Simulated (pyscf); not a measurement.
Four-centre exchange: H₃C–Mg–CH₃ + TeH₂ -> H₃C–Mg–TeH + CH₄

Gas phase, singlet surface, charge 0. Bonds broken: Mg1–C2, Te10–H11. Bonds formed: Mg1–Te10, C2–H11. Structures and frequencies: ωB97X-D3(BJ)/def2-SVP in PySCF.

Transition state (Å):

```xyz
12

Mg    -0.9683     0.4456     1.4366
C     -0.0850     0.1245    -0.5268
C     -2.2433     1.6604     2.5600
H     -0.9855     0.1050    -1.1725
H      0.5949    -0.6307    -0.9557
H      0.4160     1.0983    -0.6999
H     -3.0743     1.0821     3.0031
H     -1.7126     2.1375     3.4038
H     -2.6980     2.4729     1.9661
Te     0.4128    -1.9545     2.3333
H      0.3042    -1.0537     0.7796
H     -0.9987    -2.7422     1.9582
```

One imaginary mode, 670i cm⁻¹; descent along it reached the two sides named, in the forms told below.

```tsv
bond	change	reactant side (Å)	saddle	product side
Mg1–C2	breaks	2.107	2.177	3.0
Te10–H11	breaks	1.655	1.799	3.6
Mg1–Te10	forms	3.0	2.9	2.6
C2–H11	forms	3.8	1.802	1.100
```

Electronic energies relative to the separated reactants (kJ/mol):

| level | barrier | reaction energy | reverse barrier |
|---|---|---|---|
| ωB97X-D3(BJ)/def2-TZVP | -0.5 | -196.2 | 195.7 |
| PBE/def2-TZVP | -1.9 | -173.7 | 171.8 |
| r²SCAN/def2-TZVP | -5.8 | -182.3 | 176.5 |
| B3LYP-D3(BJ)/def2-TZVP | 7.8 | -177.8 | 185.6 |
| PBE0-D3(BJ)/def2-TZVP | -3.3 | -183.3 | 180.0 |
| M06-2X/def2-TZVP | 11.8 | -184.0 | 195.8 |
| ωB97M-D3(BJ)/def2-TZVP | 22.2 | -174.1 | 196.3 |
| HF/def2-TZVP | 73.3 | -197.5 | 270.8 |

With ωB97M-D3(BJ)/def2-TZVP energies and thermal terms (ideal gas, 1 atm, RRHO with modes under 100 cm⁻¹ raised to 100, one conformer, R ln 2 for chiral ones without a mode under 150 cm⁻¹), in kJ/mol:

| T (K) | ΔH‡ | ΔG‡ | ΔH | ΔG |
|---|---|---|---|---|
| 298 | 20.9 | 59.1 | -160.2 | -160.4 |
| 600 | 23.1 | 97.0 | -161.9 | -160.0 |
| 900 | 26.2 | 133.3 | -163.7 | -158.6 |
| 1200 | 29.2 | 168.6 | -165.3 | -156.7 |

On the reactant side the descent ends in an adduct with a Mg–Te contact (not fully relaxed), 44.0 kJ/mol under the separated species and 43.5 kJ/mol under the saddle at ωB97X-D3(BJ)/def2-TZVP. At PBE, r²SCAN, PBE0-D3(BJ) the saddle lies under the separated reactants, which points to a path from their complex (located at ωB97X-D3(BJ) alone). What is counted as formed (Mg–Te) is already present as a longer contact in the reactant adduct; forming that adduct is a step of its own. This is the saddle that the search found; another between the same sides may lie lower. Elements past Kr carry the def2 core potentials, without spin-orbit coupling.
